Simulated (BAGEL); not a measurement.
# C3H4F2 (SMILES C=C(F)CF) at HF/6-31G(d) (density fitting with qzvpp-jkfit, spherical functions)

Aim: the vertical singlet–triplet gap of C3H4F2 at HF/6-31G* (density fitting with qzvpp-jkfit, spherical functions), from 2 runs. 

The results are computed with BAGEL 1.2.2.

1 further run of the same task is left out (set aside as unsound or not needed).

**1. The system as given**

C3H4F2: 9 atoms, total charge 0, spin state singlet. As SMILES, `C=C(F)CF`. The coordinates come from a PBE0-D4/def2-TZVP relaxation. This is one conformer, not always the lowest.

Bond lengths: C1–C2 1.316 Å, C2–F3 1.343 Å, C2–C4 1.490 Å, C4–F5 1.370 Å, C1–H6 1.080 Å, C1–H7 1.081 Å, C4–H8 1.096 Å, C4–H9 1.096 Å. Some angles: C1–C2–F3 121.8°, C1–C2–C4 128.2°, F3–C2–C4 109.9°, C2–C4–F5 110.9°, C2–C1–H6 119.3°, C2–C1–H7 120.9°, C2–C4–H8 109.8°, C2–C4–H9 109.8°, F5–C4–H8 108.9°, F5–C4–H9 108.9°.

**2. The energy at HF/6-31G(d) (density fitting with qzvpp-jkfit, spherical functions)**

Contents of job.json:

```json
{ "bagel": [

{
  "title": "molecule",
  "basis": "6-31gs.json",
  "df_basis": "qzvpp-jkfit",
  "angstrom": true,
  "geometry": [
    { "atom": "C", "xyz": [       0.813600,      -0.432900,      -1.077000 ] },
    { "atom": "C", "xyz": [       0.485500,      -0.132100,       0.161600 ] },
    { "atom": "F", "xyz": [       1.358900,      -0.252800,       1.174700 ] },
    { "atom": "C", "xyz": [      -0.821200,       0.368400,       0.674100 ] },
    { "atom": "F", "xyz": [      -1.728300,       0.498300,      -0.344600 ] },
    { "atom": "H", "xyz": [       0.078300,      -0.320200,      -1.860100 ] },
    { "atom": "H", "xyz": [       1.805500,      -0.789500,      -1.318200 ] },
    { "atom": "H", "xyz": [      -1.220400,      -0.329400,       1.418700 ] },
    { "atom": "H", "xyz": [      -0.683300,       1.343900,       1.153800 ] }
  ]
},

{ "title": "hf" },

{ "title": "print", "file": "orbitals.molden", "orbitals": true }

]}
```

The basis set 6-31G* is read from a file made from the Basis Set Exchange's data (not shown).

The run is started by

```bash
$ BAGEL_NUM_THREADS=1 BAGEL job.json > job.out
```

The program printed:

```text
* using 1 threads per process

  ===============================================================
  ===============================================================

  *** Geometry ***

  { "atom" : "C", "xyz" : [      1.537481,     -0.818062,     -2.035235 ] },
  { "atom" : "C", "xyz" : [      0.917462,     -0.249633,      0.305380 ] },
  { "atom" : "F", "xyz" : [      2.567949,     -0.477723,      2.219861 ] },
  { "atom" : "C", "xyz" : [     -1.551843,      0.696175,      1.273864 ] },
  { "atom" : "F", "xyz" : [     -3.266014,      0.941651,     -0.651200 ] },
  { "atom" : "H", "xyz" : [      0.147966,     -0.605090,     -3.515080 ] },
  { "atom" : "H", "xyz" : [      3.411901,     -1.491939,     -2.491037 ] },
  { "atom" : "H", "xyz" : [     -2.306222,     -0.622476,      2.680954 ] },
  { "atom" : "H", "xyz" : [     -1.291250,      2.539603,      2.180366 ] },

  Number of auxiliary basis functions:      451

  Since a DF basis is specified, we compute 2- and 3-index integrals:
    o Being stored without compression. Storage requirement is 0.022 GB

  Number of basis functions:       78
  Number of electrons      :       40

    * METHOD: MOLECULE                             0.17

  *** RHF ***

  === Nuclear Repulsion ===
   173.7185306367

      * DIIS with orbital gradients will be used.

  === RHF iteration (6-31gs.json) ===
      0       -314.58103788          0.01971140           0.04
      1       -314.71337043          0.01179599           0.04
      2       -314.76468863          0.00181906           0.04
      3       -314.76658788          0.00042995           0.04
      4       -314.76669107          0.00011017           0.04
      5       -314.76670660          0.00004217           0.04
      6       -314.76670845          0.00001460           0.04
      7       -314.76670862          0.00000558           0.04
      8       -314.76670865          0.00000158           0.04
      9       -314.76670865          0.00000075           0.04
     10       -314.76670865          0.00000018           0.04
     11       -314.76670865          0.00000008           0.04
     12       -314.76670865          0.00000002           0.04
     13       -314.76670865          0.00000001           0.04
    * SCF iteration converged.

    * Permanent dipole moment:
           (   -0.002869,    -0.018906,    -0.122912) a.u.

    * METHOD: HF                                   0.64

    * METHOD: PRINT                                0.01

  ===============================================================
```

It took 0.99 s on 1 thread of Arm Neoverse V2, shared host; peak memory 0.1 GiB.

**3. The triplet at the same level**

Contents of input.json:

```json
{ "bagel" : [

{
  "title" : "molecule",
  "basis" : "6-31gs.json",
  "df_basis" : "qzvpp-jkfit",
  "angstrom" : true,
  "geometry" : [
    { "atom" : "C", "xyz" : [    0.813600,   -0.432900,   -1.077000 ] },
    { "atom" : "C", "xyz" : [    0.485500,   -0.132100,    0.161600 ] },
    { "atom" : "F", "xyz" : [    1.358900,   -0.252800,    1.174700 ] },
    { "atom" : "C", "xyz" : [   -0.821200,    0.368400,    0.674100 ] },
    { "atom" : "F", "xyz" : [   -1.728300,    0.498300,   -0.344600 ] },
    { "atom" : "H", "xyz" : [    0.078300,   -0.320200,   -1.860100 ] },
    { "atom" : "H", "xyz" : [    1.805500,   -0.789500,   -1.318200 ] },
    { "atom" : "H", "xyz" : [   -1.220400,   -0.329400,    1.418700 ] },
    { "atom" : "H", "xyz" : [   -0.683300,    1.343900,    1.153800 ] }
  ]
},
{ "title" : "uhf", "nopen" : 2 },
{ "title" : "print", "file" : "orbitals.molden", "orbitals" : true }

]}
```

The basis set 6-31G* is read from a file made from the Basis Set Exchange's data (not shown).

The run is started by

```bash
$ BAGEL_NUM_THREADS=1 BAGEL input.json > input.out
```

The program printed:

```text
* using 1 threads per process

  ===============================================================
  ===============================================================

  *** Geometry ***

  { "atom" : "C", "xyz" : [      1.537481,     -0.818062,     -2.035235 ] },
  { "atom" : "C", "xyz" : [      0.917462,     -0.249633,      0.305380 ] },
  { "atom" : "F", "xyz" : [      2.567949,     -0.477723,      2.219861 ] },
  { "atom" : "C", "xyz" : [     -1.551843,      0.696175,      1.273864 ] },
  { "atom" : "F", "xyz" : [     -3.266014,      0.941651,     -0.651200 ] },
  { "atom" : "H", "xyz" : [      0.147966,     -0.605090,     -3.515080 ] },
  { "atom" : "H", "xyz" : [      3.411901,     -1.491939,     -2.491037 ] },
  { "atom" : "H", "xyz" : [     -2.306222,     -0.622476,      2.680954 ] },
  { "atom" : "H", "xyz" : [     -1.291250,      2.539603,      2.180366 ] },

  Number of auxiliary basis functions:      451

  Since a DF basis is specified, we compute 2- and 3-index integrals:
    o Being stored without compression. Storage requirement is 0.022 GB

  Number of basis functions:       78
  Number of electrons      :       40

    * METHOD: MOLECULE                             0.17

  *** Open-shell HF ***

  === Nuclear Repulsion ===
   173.7185306367

      * DIIS with orbital gradients will be used.

  === UHF iteration (6-31gs.json) ===
      0       -314.43237800          0.03712863           0.08
      1       -314.57618462          0.02121716           0.08
      2       -314.61058203          0.01267682           0.08
      3       -314.62781694          0.00138905           0.08
      4       -314.62873897          0.00032938           0.08
      5       -314.62884100          0.00013603           0.08
      6       -314.62887277          0.00004200           0.08
      7       -314.62887843          0.00001855           0.08
      8       -314.62888033          0.00000746           0.08
      9       -314.62888125          0.00000254           0.08
     10       -314.62888134          0.00000117           0.08
     11       -314.62888136          0.00000041           0.08
     12       -314.62888136          0.00000016           0.08
     13       -314.62888136          0.00000007           0.08
     14       -314.62888136          0.00000003           0.08
     15       -314.62888136          0.00000002           0.08
     16       -314.62888136          0.00000001           0.08
    * SCF iteration converged.

    * S^2 (UHF) is 2.0219

    * Permanent dipole moment:
           (   -0.113587,     0.040500,     0.027968) a.u.

    * METHOD: UHF                                  1.50

    * METHOD: PRINT                                0.01

  ===============================================================
```

Run time: 1.9 s. Hardware: 1 thread of Arm Neoverse V2, shared host; peak memory 0.1 GiB.

**4. What came out**

Level: HF/6-31G* (density fitting with qzvpp-jkfit, spherical functions).

```
                                        quantity          value
                           singlet: total energy  -314.76671 Eh
                          singlet: dipole moment         0.32 D
                            singlet: HOMO energy      -10.23 eV
                            singlet: LUMO energy        4.86 eV
                          singlet: HOMO–LUMO gap       15.08 eV
                           triplet: total energy  -314.62888 Eh
                          triplet: dipole moment         0.31 D
                                   triplet: ⟨S²⟩          2.022
vertical energy of the triplet above the singlet       3.750 eV
```

In words: At this shape the triplet lies 3.75 eV (362 kJ/mol) above the singlet.
